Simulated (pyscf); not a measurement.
**Routes from H₃C–Si•(CH₃)–CH₃**

Candidate steps break at most two bonds and form at most two. Each was searched with GFN2-xTB (tblite) first. Structures and frequencies: ωB97X-D3(BJ)/def2-SVP in PySCF. Energies: ωB97M-D3(BJ)/def2-TZVP, kJ/mol, from the reactant's lowest minimum found, doublet surface; ΔG‡ with ideal gas, 1 atm, RRHO with modes under 100 cm⁻¹ raised to 100, one conformer, R ln 2 for chiral ones without a mode under 150 cm⁻¹.

```json
[
 {"products": "•H₂C–SiH(CH₃)–CH₃", "type": "hydrogen shift", "ΔE‡": "195.5", "ΔE": "+36.0", "ΔG‡ 298 K": "177.5", "ΔG‡ 900 K": "174.5", "ν‡ (cm⁻¹)": "1817i"},
 {"products": "[H₂C=Si–CH₃]• + CH₄", "type": "elimination", "ΔE‡": "315.6", "ΔE": "+208.8", "ΔG‡ 298 K": "285.2", "ΔG‡ 900 K": "267.3", "ν‡ (cm⁻¹)": "1473i"}
]
```

Plain bond fissions and candidates not yet searched are not listed, and one of them may be faster. Each barrier is that of the saddle found; lower ones may exist.
